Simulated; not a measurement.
Input (BHLYP/def2-TZVPD):

Input:
```yaml
crystal:
  periodic: [false, false, false]
  atoms:
    - {symbol: C, position_ang: [1.31248259, -0.40730475, -0.01581883]}
    - {symbol: C, position_ang: [0.21233569, 0.49170516, -0.00153984]}
    - {symbol: O, position_ang: [-1.30999238, -0.17014658, 0.01473458]}
    - {symbol: H, position_ang: [-1.90838626, 0.59467321, 0.02300549]}
    - {symbol: H, position_ang: [0.15861567, 1.11525560, 0.89952544]}
    - {symbol: H, position_ang: [0.13796085, 1.11854325, -0.89884804]}
    - {symbol: H, position_ang: [1.48189181, -0.98851779, 0.89309476]}
    - {symbol: H, position_ang: [1.46094728, -0.98518403, -0.93050226]}
basis:
  gaussian:
    orbitals: def2-TZVPD
hamiltonian:
  xc: {name: BHLYP}
total_charge: -1
output: {forces: true}
```

Output:

```
WARN dft: RAYON_NUM_THREADS=4 ignored (pool sized by the plan → 4); use --threads N
Functional definition: BHLYP
integrals: 0.05 GiB planned
920 factors; their error is unknown
mean field: 0.61 GiB planned
mean field evaluation 1: about -4197.1766 eV, gradient 3.2e1 eV
mean field evaluation 2: about -4195.8359 eV, gradient 3.8e1 eV
mean field evaluation 4: about -4199.7979 eV, gradient 1.8e0 eV
mean field evaluation 8: about -4199.8050 eV, gradient 5.8e-2 eV
mean field evaluation 16: about -4199.8169 eV, gradient 8.2e-5 eV
mean field -4199.81690097 eV, -154.3404243726 hartree, gradient 2.6e-5 eV, S^2 0.000000; 0 other end points of the search recorded, 0 dependent functions left out
the calculation of the forces begins
reference -4199.81707446 eV, -154.3404307481 hartree; 13, 13 occupied and 146, 146 virtual orbitals, 920 factors
Total energy: -4199.81707446 eV, -154.3404307481 hartree
Atom 0 at     1.312483    -0.407305    -0.015819 Å, force    -0.115046    -0.211497     0.000935 eV/Å
Atom 1 at     0.212336     0.491705    -0.001540 Å, force    -0.267273     0.126512     0.003301 eV/Å
Atom 2 at    -1.309992    -0.170147     0.014735 Å, force     0.110229     0.837399     0.000265 eV/Å
Atom 3 at    -1.908386     0.594673     0.023005 Å, force     0.401571    -0.595652    -0.005701 eV/Å
Atom 4 at     0.158616     1.115256     0.899525 Å, force    -0.024434    -0.232014    -0.273257 eV/Å
Atom 5 at     0.137961     1.118543    -0.898848 Å, force    -0.018162    -0.233013     0.272896 eV/Å
Atom 6 at     1.481892    -0.988518     0.893095 Å, force    -0.046144     0.154563    -0.234378 eV/Å
Atom 7 at     1.460947    -0.985184    -0.930502 Å, force    -0.040742     0.153703     0.235939 eV/Å
Dipole moment:    -0.477497     0.446265     0.006300 e Å
```
